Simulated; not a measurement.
Calculated with an electronic-structure code (gas phase, PBE0-D4/def2-TZVP geometries, no zero-point term in ΔE). CCSD(T)/CBS adds triple-zeta CCSD(T) − MP2 to the extrapolated MP2 energy (def2 sets, frozen cores). This one scheme is used for every species. Functionals use def2-TZVPP. B3LYP here is the variant with VWN-RPA as its local correlation; programs differ in this. Each species was taken in one conformer, which may not be the lowest.

Reaction (hydrogenolysis of a C–O bond): `OC1(F)COC1` + H₂ → `FC1COC1` + H₂O

| level | ΔE (kJ/mol) | difference from CCSD(T)/CBS |
| --- | --- | --- |
| r2SCAN-D4 | -59.3 | 13.3 |
| PBE0-D4 | -66.8 | 5.8 |
| ωB97X-V | -63.1 | 9.5 |
| ωB97M-V | -64.4 | 8.2 |
| B2PLYP | -71.2 | 1.4 |
| PBE | -66.3 | 6.3 |
| PBE0 | -69.8 | 2.8 |
| B3LYP | -72.6 | 0.0 |
| HF/def2-TZVPP | -77.2 | -4.6 |
| MP2/def2-TZVPP | -70.2 | 2.4 |
| SCS-MP2/def2-TZVPP | -71.4 | 1.2 |
| CCSD/def2-TZVPP | -72.5 | 0.1 |
| CCSD(T)/def2-TZVPP | -68.4 | 4.2 |
| MP2/def2-QZVPP | -72.9 | -0.3 |
| MP2/CBS(def2) | -74.4 | -1.8 |
| CCSD/CBS(def2) | -76.8 | -4.2 |
| CCSD(T)/CBS | -72.6 | 0 |

Largest T1 diagnostic among the species: 0.011.

In def2-TZVPP, CCSD(T) changes the Hartree–Fock value by +8.9 kJ/mol (the triples alone add +4.2 kJ/mol) and MP2 changes it by +7.1 kJ/mol. The D4 term adds +5.8 kJ/mol with B3LYP and +3.1 kJ/mol with PBE0; it sums over pairs of atoms, weighted by their polarisabilities, and B3LYP, whose exchange is more repulsive, gets the larger term.

CCSD(T)/CBS has its own doubt, a few kJ/mol and more with outer-core shells, so smaller differences from it don't rank the levels.

Wall-clock times of runs on species here (2 to 11 atoms): B97M-V/def2-TZVPP single point (2 runs), 0.15 to 0.55 s each on 2 threads; PBE0-D4/def2-TZVPP single point (4 runs), 0.05 to 2.6 s each on 2 to 4 threads; wB97M-V/def2-TZVPP single point (4 runs), 0.15 to 11 s each on 2 to 4 threads; CCSD(T)/def2-TZVPP single point (4 runs), 0.1 s to 3.9 min each on 2 to 4 threads. They ran on Arm Neoverse V1 or Arm Neoverse V2 (where recorded). Some hosts were shared, and the program was a development build.
